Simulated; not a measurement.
The input, for the program:

```yaml
crystal:
  periodic: [false, false, false]
  atoms:
    - {symbol: Ge, position_ang: [0.000000, 0.000000, 0.000000]}
    - {symbol: Ga, position_ang: [0.000000, 0.000000, 3.887000]}
basis:
  gaussian: {orbitals: cc-pVDZ}
magnetization: {spin_polarized: false, initial_magnetization: 3}
hamiltonian: {xc: {name: r2SCAN}}
correlation: {method: ccsd, electrons: valence}
accuracy: high
scf: {lower_state_search: full}
```

```sh
$ dft run in.yaml --threads 1 --pin off --events-out ev --progress --plain --max-ram 2393MiB
```

Output:

```
989 factors; integrals over basis functions are off by at most 4.4e-9 eV
mean field evaluation 1: about -108889.2581 eV, gradient 1.1e1 eV
mean field evaluation 2: about -108889.2576 eV, gradient 1.1e1 eV
mean field evaluation 4: about -108884.4592 eV, gradient 2.0e1 eV
mean field evaluation 8: about -108890.0863 eV, gradient 6.6e0 eV
mean field evaluation 16: about -108890.8742 eV, gradient 4.5e-5 eV
mean field evaluation 32: about -108890.8715 eV, gradient 2.5e-1 eV
mean field evaluation 64: about -108889.9715 eV, gradient 1.1e-1 eV
mean field evaluation 96: about -108889.3174 eV, gradient 5.8e0 eV
mean field evaluation 128: about -108890.1146 eV, gradient 4.3e0 eV
mean field evaluation 160: about -108890.8691 eV, gradient 1.5e-1 eV
...
cycle  16  -4.98175572 eV  change    2.1e-7 eV  update   8.3e-7
cycle  17  -4.98175659 eV  change   -8.6e-7 eV  update   4.2e-7
cycle  18  -4.98175677 eV  change   -1.8e-7 eV  update   1.8e-7
cycle  19  -4.98175673 eV  change    4.1e-8 eV  update   8.3e-8
cycle  20  -4.98175666 eV  change    7.1e-8 eV  update   4.4e-8
cycle  21  -4.98175653 eV  change    1.3e-7 eV  update   7.8e-8
cycle  22  -4.98175653 eV  change    1.4e-9 eV  update   3.2e-8
cycle  23  -4.98175650 eV  change    2.7e-8 eV  update   1.1e-8
cycle  24  -4.98175650 eV  change    1.3e-9 eV  update   4.4e-9
cycle  25  -4.98175650 eV  change    1.7e-9 eV  update   2.8e-9
WARN: these amplitudes may be one of several solutions (largest doubles amplitude 0.10, level shift 0.35 eV)
Total energy: -108808.28823037 eV, -3998.6308395593 hartree
```

Ran on 1 thread of Arm Neoverse V2, shared host: 86 s wall, 0.36 GiB peak host memory.
